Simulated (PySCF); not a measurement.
The first ionisation energy along group 16

Calculated with PySCF 2.14 from differences of total energies of unrestricted determinants, without spin-orbit coupling. Values in eV. The last column holds reference values (NIST; (s) semi-empirical, (t) theoretical, else measured). Unmarked ones compare directly (S terms, centres of terms, or small fine structure); those marked * lie between the lowest fine-structure levels and include a spin-orbit shift.

```
                                                                                   element                                   configurations     LDA     PBE    PBE0  r2SCAN  MP2 (valence)  CCSD(T) (valence)  reference
    O (aug-cc-pVTZ with one added diffuse shell each of s, p, d, f type, non-relativistic)                      [He] 2s2 2p4 → [He] 2s2 2p3  14.003  14.063  13.852  13.717         13.335             13.419     13.608
S (aug-cc-pV(T+d)Z with one added diffuse shell each of s, p, d, f type, non-relativistic)                      [Ne] 3s2 3p4 → [Ne] 3s2 3p3  10.567  10.433  10.408  10.380         10.005             10.152     10.336
  Se (aug-cc-pVTZ-PP with one added diffuse shell each of s, d, f type with ECP10MDF, ECP)            [Ar] 3d10 4s2 4p4 → [Ar] 3d10 4s2 4p3   9.845   9.603   9.598   9.649          9.247              9.397      9.635
     Po (aug-cc-pVTZ-PP with one added diffuse shell each of d, f type with ECP60MDF, ECP)  [Xe] 4f14 5d10 6s2 6p4 → [Xe] 4f14 5d10 6s2 6p3   8.602   8.303   8.284   8.249          7.900              8.050    8.418 *
```

**Question.** Fill in the row of Te (aug-cc-pVTZ-PP with one added diffuse shell each of d, f type with ECP28MDF, ECP) ([Kr] 4d10 5s2 5p4 → [Kr] 4d10 5s2 5p3).

**Answer.** LDA 8.989; PBE 8.721; PBE0 8.722; r2SCAN 8.736; MP2 (valence) 8.358; CCSD(T) (valence) 8.516; reference 8.749 (eV).

For Po a determinant mixes LS terms or the coupling is close to jj, so these rows are model values.

"Valence" correlates the outer s and p shells and, in groups 3 to 12 and the f block, the outer d or f shell, open or full, or the next shell where the ion has no valence electron left; the wider scheme adds the next inner shell.
